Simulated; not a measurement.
Isomers of C3H4O2, relaxed with PBE0-D4/def2-TZVP; electronic energies, one conformer each and not always the lowest. Functionals use def2-TZVPP; CBS adds triple-zeta CCSD(T) − MP2 to the MP2 limit of def2-TZVPP and def2-QZVPP.

(1) Order them by energy at frozen-core CCSD(T)/CBS, lowest first. (An estimate is asked.)
A. `C1=COCO1`
B. `CC(=O)C=O`
C. `O=C1CCO1`
D. `OC1=COC1`
E. `O=CC1CO1`
F. `OC1=CCO1`

(2) How do B3LYP, PBE0-D4, ωB97M-V, HF/CBS(def2) place them (kJ/mol, against `O=C1CCO1`)? (Estimate.)

## Answers

(1) C (0.0 kJ/mol), B (16.7 kJ/mol), A (102.3 kJ/mol), E (122.1 kJ/mol), F (135.7 kJ/mol), D (186.7 kJ/mol).

(2) The calculation gave: 
```csv
isomer,B3LYP,PBE0-D4,ωB97M-V,HF/CBS(def2)
`CC(=O)C=O`,10.2,34.6,22.6,-0.8
`OC1=CCO1`,141.1,137.4,138.5,149.0
`C1=COCO1`,107.8,111.3,108.6,106.2
`O=CC1CO1`,120.5,128.2,126.1,120.5
`OC1=COC1`,192.5,191.9,193.4,207.6
```

B3LYP here is the variant with VWN-RPA as its local correlation; programs differ in this.

Wall-clock times of runs on species here: PBE0-D4/def2-TZVP vibrational analysis (6 runs), 71 s to 3.8 min each. They ran on 2 to 4 threads of various Arm Neoverse and Intel Xeon processors (where recorded). Some shared hosts; development build.
